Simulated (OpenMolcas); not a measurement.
**A workflow on CH2AlN (SMILES N#[C][AlH2])**

Aim: a single-point energy (HF/ANO-RCC-MB), then a single-point energy (CASSCF(2,2)/ANO-RCC-VDZP), then an energy scan (CASPT2(2,2)/ANO-RCC-VDZP), then the energy along one coordinate (SC-NEVPT2(2,2)/ANO-RCC-VDZP), then an energy scan (MC-PDFT[tPBE](2,2)/ANO-RCC-VDZP) of CH2AlN. 

Program for the calculation: OpenMolcas 26.06.

### Step 1. The structure to begin with

CH2AlN: 5 atoms, total charge 0, spin state singlet. SMILES: `N#[C][AlH2]`. The shape is that of a PBE0-D4/def2-TZVP optimisation.

Bond lengths: N1–C2 1.154 Å, C2–Al3 1.938 Å, Al3–H4 1.573 Å, Al3–H5 1.572 Å. Angles: N1–C2–Al3 180.0°, C2–Al3–H4 117.0°, C2–Al3–H5 117.0°, H4–Al3–H5 126.1°.

### Step 2. The energy at HF/ANO-RCC-MB (DKH2) (run 1)

Input file mol.xyz:

```xyz
5

N      1.382300    -1.346000     1.394200
C      0.714200    -0.698000     0.711800
Al    -0.407200     0.390000    -0.434600
H     -1.629700    -0.322900    -1.120200
H     -0.009700     1.903200    -0.592600
```

Input file step1.input:

```
&GATEWAY
 Coord
 mol.xyz
 Basis
 ANO-RCC-MB
 Group
 NoSym

&SEWARD

&SCF
 PrOrbitals
 0

&LOCALISATION
 Occupied
 Freeze
 Pipek-Mezey

&LOCALISATION
 FileOrb
 $Project.LocOrb
 Virtual
 Pipek-Mezey
```

The run is started by

```bash
export MOLCAS_MEM=1860
pymolcas step1.input > step1.log
```

What it wrote:

```text
--- Start Module: gateway ---
[...]
--- Stop Module: gateway /rc=_RC_ALL_IS_WELL_ ---
[...]
      Basis functions           21
[...]
       Convergence after  11 Iterations
[...]
::    Total SCF energy                               -335.7264744088
[...]
      Total spin, S                                     0.0000000000
[...]
      Total electronic charge=   28.000000
      Total            charge=   -0.000000
[...]
      Dipole Moment (debye):
      Origin of the operator (angstrom)=    0.2780   -0.2747    0.2657
                   X= -1.8315E+00               Y=  1.7770E+00               Z= -1.8714E+00           Total=  3.1645E+00
      Quadrupole Moment (debye*angstrom):
[...]
--- Start Module: localisation ---
[...]
--- Stop Module: localisation /rc=_RC_ALL_IS_WELL_ ---
--- Start Module: localisation ---
[...]
--- Stop Module: localisation /rc=_RC_ALL_IS_WELL_ ---
[...]
```

It took 3.6 s on 1 thread of Intel Xeon Platinum 8259CL at 2.50GHz (Skylake/Cascade Lake), shared host; peak memory 0.38 GiB.

### Step 3. The energy at CASSCF(2,2)/ANO-RCC-VDZP (DKH2) (run 2)

mol.xyz is that of step 2.

Input file step2.inp:

```
>>> EXPORT MOLCAS_PRINT=2

&GATEWAY
  COORD = mol.xyz
  BASIS = ANO-RCC-MB
  GROUP = NoSym

&SEWARD

&RASSCF
  FILEORB = $CurrDir/step1.LocOrb
  ALTER = 1
  1 15 18
  SPIN = 1
  NACTEL = 2 0 0
  INACTIVE = 13
  RAS2 = 2
  ORBLISTING = Nothing
>>> COPY $Project.RunFile RUNFIL1
>>> COPY $Project.RasOrb INPORB

&GATEWAY
  COORD = mol.xyz
  BASIS = ANO-RCC-VDZP
  GROUP = NoSym

&SEWARD
>>> COPY $Project.RunFile RUNFIL2

&EXPBAS

&RASSCF
  FILEORB = $Project.ExpOrb
  SPIN = 1
  NACTEL = 2 0 0
  INACTIVE = 13
  RAS2 = 2
  ORBLISTING = Nothing
  ORBAPPEAR = Compact
```

The run is started by

```bash
export MOLCAS_MEM=1860
pymolcas step2.inp > step2.log
```

What it wrote:

```text
--- Start Module: gateway ---
[...]
--- Stop Module: gateway /rc=_RC_ALL_IS_WELL_ ---
[...]
      Basis functions           21
[...]
      Number of active orbitals                  2
[...]
      Spin quantum number                      0.0
[...]
      Active orbitals                            2
[...]
      Number of CSFs                             3
[...]
      Number of root(s) required                 1
[...]
      Convergence after 10 iterations
[...]
      printout of CI-coefficients larger than  0.05 for root  1
      energy=    -335.741060
      conf/sym  11     Coeff  Weight
             1  20   0.99290 0.98585
             3  02  -0.11896 0.01415
      Natural orbitals and occupation numbers for root  1
      sym 1:   1.971695   0.028305
      ************************************************************************************************************************
      *                                                    Final results                                                     *
[...]
::    RASSCF root number  1 Total energy:   -335.74106026
[...]
      Basis functions           56
[...]
--- Start Module: expbas ---
[...]
--- Stop Module: expbas /rc=_RC_ALL_IS_WELL_ ---
--- Start Module: rasscf ---
[...]
      Convergence after 13 iterations
[...]
      Natural orbitals and occupation numbers for root  1
      sym 1:   1.977731   0.022269
      ************************************************************************************************************************
      *                                                    Final results                                                     *
[...]
::    RASSCF root number  1 Total energy:   -335.92005724
[...]
      Total electronic charge=   28.000000
      Total            charge=   -0.000000
[...]
      Dipole Moment (debye):
      Origin of the operator (angstrom)=    0.2780   -0.2747    0.2657
                   X= -2.1970E+00               Y=  1.9921E+00               Z= -2.2034E+00           Total=  3.6946E+00
      Quadrupole Moment (debye*angstrom):
[...]
--- Stop Module: rasscf /rc=_RC_ALL_IS_WELL_ ---
[...]
```

Wall time 12 s (1 thread of Intel Xeon Platinum 8259CL at 2.50GHz (Skylake/Cascade Lake), shared host); peak memory 0.41 GiB.

### Step 4. An energy scan at CASPT2(2,2)/ANO-RCC-VDZP (DKH2, ipea shift 0.25 Eh, pt2 variant SS) (run 3)

Input file step3.inp:

```
* CH2AlN CASPT2
>>> EXPORT MOLCAS_PRINT=2
>>> COPY $CurrDir/step2.RasOrb $Project.RasOrb
>>> ForEach K in (1, 2, 3, 4, 5, 6, 7, 8, 9)

&GATEWAY
 COORD=$CurrDir/point$K.xyz
 BASIS=ANO-RCC-VDZP
 GROUP=NoSym

&SEWARD

&RASSCF
 FILEORB=$Project.RasOrb
 SPIN=1
 NACTEL=2 0 0
 INACTIVE=13
 RAS2=2
 ORBLISTING=Nothing
 ORBAPPEAR=Compact

&CASPT2
 IMAGINARY=0.2
 FROZEN=7
>>> EndDo
```

The run is started by

```bash
export MOLCAS_MEM=1860
pymolcas step3.inp > step3.log
```

What it wrote:

```text
[...]
      Basis functions           56
[...]
      Number of active orbitals                  2
[...]
      Spin quantum number                      0.0
[...]
      Active orbitals                            2
[...]
      Number of CSFs                             3
[...]
      Number of root(s) required                 1
[...]
      Convergence after 11 iterations
[...]
      printout of CI-coefficients larger than  0.05 for root  1
      energy=    -335.910586
      conf/sym  11     Coeff  Weight
             1  20   0.99586 0.99173
             3  02  -0.09094 0.00827
      Natural orbitals and occupation numbers for root  1
      sym 1:   1.983460   0.016540
      ************************************************************************************************************************
      *                                                    Final results                                                     *
[...]
::    RASSCF root number  1 Total energy:   -335.91058579
[...]
      E2 (Variational):          -0.3416987350
[...]
::    CASPT2 Root  1     Total energy:   -336.25228452
[...]
      Convergence after 10 iterations
[...]
      Natural orbitals and occupation numbers for root  1
      sym 1:   1.977710   0.022290
      ************************************************************************************************************************
      *                                                    Final results                                                     *
[...]
      Convergence after  9 iterations
[...]
      Natural orbitals and occupation numbers for root  1
      sym 1:   1.797066   0.202934
      ************************************************************************************************************************
      *                                                    Final results                                                     *
[...]
      Convergence after 10 iterations
[...]
      Natural orbitals and occupation numbers for root  1
      sym 1:   1.598451   0.401549
      ************************************************************************************************************************
      *                                                    Final results                                                     *
[...]
      Convergence after 10 iterations
[...]
      Natural orbitals and occupation numbers for root  1
      sym 1:   1.322964   0.677036
      ************************************************************************************************************************
      *                                                    Final results                                                     *
[...]
::    RASSCF root number  1 Total energy:   -335.80008510
[...]
::    CASPT2 Root  1     Total energy:   -336.13211957
[...]
      Convergence after  9 iterations
[...]
      Natural orbitals and occupation numbers for root  1
      sym 1:   1.103703   0.896297
      ************************************************************************************************************************
      *                                                    Final results                                                     *
[...]
::    RASSCF root number  1 Total energy:   -335.79638187
[...]
      Dipole Moment (debye):
      Origin of the operator (angstrom)=    2.6785    1.1252    1.6120
                   X= -2.3456E+00               Y=  1.8681E+00               Z= -2.2759E+00           Total=  3.7645E+00
      Quadrupole Moment (debye*angstrom):
[...]
      E2 (Variational):          -0.3314160216
      Total energy:            -336.1277978918
[...]
      Reference weight:           0.88153
[...]
::    CASPT2 Root  1     Total energy:   -336.12779789
[...]
```

It took 70 s on 1 thread of Intel Xeon Platinum 8259CL at 2.50GHz (Skylake/Cascade Lake), shared host; peak memory 0.41 GiB.

The scan, from its lowest point:

| H4–Al3 (Å) | energy (kJ/mol) |
| --- | --- |
| 1.415 | 22.3 |
| 1.573 | 0.0 |
| 1.730 | 12.5 |
| 1.966 | 61.6 |
| 2.280 | 142.5 |
| 2.673 | 231.2 |
| 3.145 | 299.9 |
| 3.774 | 337.7 |
| 4.718 | 349.1 |

### Step 5. The energy along one coordinate at SC-NEVPT2(2,2)/ANO-RCC-VDZP (DKH2, pt2 variant SC-NEVPT2) (run 4)

Input file step4.input:

```
>>> COPY $CurrDir/step2.RasOrb $Project.RasOrb
>>> ForEach K in (1, 2, 3, 4, 5, 6, 7, 8, 9)
&GATEWAY
COORD=$CurrDir/point$K.xyz
BASIS=ANO-RCC-VDZP
GROUP=NoSym
&SEWARD
&RASSCF
FILEORB=$Project.RasOrb
SPIN=1
NACTEL=2 0 0
INACTIVE=13
RAS2=2
ORBLISTING=Nothing
ORBAPPEAR=Compact
&CASPT2
SC-NEVPT2
FROZEN=7
>>> EndDo
```

The run is started by

```bash
export MOLCAS_MEM=1860
pymolcas step4.input > step4.log
```

What it wrote:

```text
--- Start Module: gateway ---
[...]
--- Stop Module: gateway /rc=_RC_ALL_IS_WELL_ ---
[...]
      Basis functions           56
[...]
      Number of active orbitals                  2
[...]
      Spin quantum number                      0.0
[...]
      Active orbitals                            2
[...]
      Number of CSFs                             3
[...]
      Number of root(s) required                 1
[...]
      Convergence after 11 iterations
[...]
      printout of CI-coefficients larger than  0.05 for root  1
      energy=    -335.910586
      conf/sym  11     Coeff  Weight
             1  20   0.99586 0.99173
             3  02  -0.09094 0.00827
      Natural orbitals and occupation numbers for root  1
      sym 1:   1.983460   0.016540
      ************************************************************************************************************************
      *                                                    Final results                                                     *
[...]
::    RASSCF root number  1 Total energy:   -335.91058579
[...]
      E2 (Variational):          -0.3373474372
[...]
::    SC-NEVPT2 Root  1     Total energy:   -336.24791924
[...]
      Convergence after 10 iterations
[...]
      Natural orbitals and occupation numbers for root  1
      sym 1:   1.977710   0.022290
      ************************************************************************************************************************
      *                                                    Final results                                                     *
[...]
      Convergence after  9 iterations
[...]
      Natural orbitals and occupation numbers for root  1
      sym 1:   1.797066   0.202934
      ************************************************************************************************************************
      *                                                    Final results                                                     *
[...]
      Convergence after 10 iterations
[...]
      Natural orbitals and occupation numbers for root  1
      sym 1:   1.598451   0.401549
      ************************************************************************************************************************
      *                                                    Final results                                                     *
[...]
      Convergence after 10 iterations
[...]
      Natural orbitals and occupation numbers for root  1
      sym 1:   1.322964   0.677036
      ************************************************************************************************************************
      *                                                    Final results                                                     *
[...]
::    RASSCF root number  1 Total energy:   -335.80008510
[...]
::    SC-NEVPT2 Root  1     Total energy:   -336.13113028
[...]
--- Start Module: rasscf ---
[...]
      Convergence after  9 iterations
[...]
      Natural orbitals and occupation numbers for root  1
      sym 1:   1.103703   0.896297
      ************************************************************************************************************************
      *                                                    Final results                                                     *
[...]
::    RASSCF root number  1 Total energy:   -335.79638187
[...]
      Total electronic charge=   28.000000
      Total            charge=   -0.000000
[...]
--- Stop Module: rasscf /rc=_RC_ALL_IS_WELL_ ---
[...]
      E2 (Variational):          -0.3306806534
      Total energy:            -336.1270625236
[...]
      Reference weight:           0.87978
[...]
::    SC-NEVPT2 Root  1     Total energy:   -336.12706252
[...]
```

It took 72 s on 1 thread of Intel Xeon Platinum 8259CL at 2.50GHz (Skylake/Cascade Lake), shared host; peak memory 0.41 GiB.

The scan, from its lowest point:

| H4–Al3 (Å) | energy (kJ/mol) |
| --- | --- |
| 1.415 | 23.2 |
| 1.573 | 0.0 |
| 1.730 | 11.6 |
| 1.966 | 59.5 |
| 2.280 | 139.0 |
| 2.673 | 226.3 |
| 3.145 | 293.4 |
| 3.774 | 329.8 |
| 4.718 | 340.5 |

### Step 6. The energy along one coordinate at MC-PDFT[tPBE](2,2)/ANO-RCC-VDZP (DKH2) (run 5)

Input file step5.input:

```
>>> COPY $CurrDir/step2.RasOrb $Project.RasOrb
>>> ForEach K in (1, 2, 3, 4, 5, 6, 7, 8, 9)

&GATEWAY
 Coord=$CurrDir/point$K.xyz
 Basis=ANO-RCC-VDZP
 Group=NoSym

&SEWARD

&RASSCF
 FileOrb=$Project.RasOrb
 Spin=1
 Nactel=2 0 0
 Inactive=13
 Ras2=2
 OrbListing=Nothing
 OrbAppear=Compact

&MCPDFT
 KSDFT=T:PBE
>>> EndDo
```

The run is started by

```bash
export MOLCAS_MEM=1860
pymolcas step5.input > step5.log
```

What it wrote:

```text
--- Start Module: gateway ---
[...]
--- Stop Module: gateway /rc=_RC_ALL_IS_WELL_ ---
[...]
      Basis functions           56
[...]
      Number of active orbitals                  2
[...]
      Spin quantum number                      0.0
[...]
      Active orbitals                            2
[...]
      Number of CSFs                             3
[...]
      Number of root(s) required                 1
[...]
      Convergence after 11 iterations
[...]
      printout of CI-coefficients larger than  0.05 for root  1
      energy=    -335.910586
      conf/sym  11     Coeff  Weight
             1  20   0.99586 0.99173
             3  02  -0.09094 0.00827
      Natural orbitals and occupation numbers for root  1
      sym 1:   1.983460   0.016540
      ************************************************************************************************************************
      *                                                    Final results                                                     *
[...]
::    RASSCF root number  1 Total energy:   -335.91058579
[...]
::    MCPDFT root number  1 Total energy:   -336.69924603
[...]
      Convergence after 10 iterations
[...]
      Natural orbitals and occupation numbers for root  1
      sym 1:   1.977710   0.022290
      ************************************************************************************************************************
      *                                                    Final results                                                     *
[...]
      Convergence after  9 iterations
[...]
      Natural orbitals and occupation numbers for root  1
      sym 1:   1.797066   0.202934
      ************************************************************************************************************************
      *                                                    Final results                                                     *
[...]
      Convergence after 10 iterations
[...]
      Natural orbitals and occupation numbers for root  1
      sym 1:   1.598451   0.401549
      ************************************************************************************************************************
      *                                                    Final results                                                     *
[...]
      Convergence after 10 iterations
[...]
      Natural orbitals and occupation numbers for root  1
      sym 1:   1.322964   0.677036
      ************************************************************************************************************************
      *                                                    Final results                                                     *
[...]
::    RASSCF root number  1 Total energy:   -335.80008510
[...]
::    MCPDFT root number  1 Total energy:   -336.57484561
[...]
      Convergence after  9 iterations
[...]
      Natural orbitals and occupation numbers for root  1
      sym 1:   1.103703   0.896297
      ************************************************************************************************************************
      *                                                    Final results                                                     *
[...]
::    RASSCF root number  1 Total energy:   -335.79638187
[...]
      Total electronic charge=   28.000000
      Total            charge=   -0.000000
[...]
      Dipole Moment (debye):
      Origin of the operator (angstrom)=    2.6785    1.1252    1.6120
                   X= -2.3456E+00               Y=  1.8681E+00               Z= -2.2759E+00           Total=  3.7645E+00
      Quadrupole Moment (debye*angstrom):
[...]
::    MCPDFT root number  1 Total energy:   -336.57140939
[...]
```

Run time: 76 s. Hardware: 1 thread of Intel Xeon Platinum 8259CL at 2.50GHz (Skylake/Cascade Lake), shared host; peak memory 0.41 GiB.

The scan, from its lowest point:

| H4–Al3 (Å) | energy (kJ/mol) |
| --- | --- |
| 1.415 | 23.0 |
| 1.573 | 0.0 |
| 1.730 | 11.6 |
| 1.966 | 59.8 |
| 2.280 | 141.1 |
| 2.673 | 233.6 |
| 3.145 | 308.6 |
| 3.774 | 349.6 |
| 4.718 | 358.6 |

### Step 7. Summary of results

| quantity | value |
| --- | --- |
| run 1, HF/ANO-RCC-MB: total energy | -335.72647 Eh |
| run 1, HF/ANO-RCC-MB: dipole moment | 3.16 D |
| run 1, HF/ANO-RCC-MB: HOMO energy | -12.81 eV |
| run 1, HF/ANO-RCC-MB: LUMO energy | -0.21 eV |
| run 1, HF/ANO-RCC-MB: HOMO–LUMO gap | 12.60 eV |
| run 2, CASSCF(2,2)/ANO-RCC-VDZP: total energy | -335.92006 Eh |
| run 2, CASSCF(2,2)/ANO-RCC-VDZP: dipole moment (CASSCF density) | 3.69 D |
| run 3, CASPT2(2,2)/ANO-RCC-VDZP: lowest energy of the scan | -336.26076 Eh |
| run 4, SC-NEVPT2(2,2)/ANO-RCC-VDZP: lowest energy of the scan | -336.25674 Eh |
| run 5, MC-PDFT[tPBE](2,2)/ANO-RCC-VDZP: lowest energy of the scan | -336.70800 Eh |

**Reading.** Mulliken charges (run 1, HF/ANO-RCC-MB) run from -0.28 on C2 to +0.76 on Al3; they depend strongly on the basis. Mulliken charges (run 2, CASSCF(2,2)/ANO-RCC-VDZP) run from -0.26 on C2 to +0.40 on Al3.
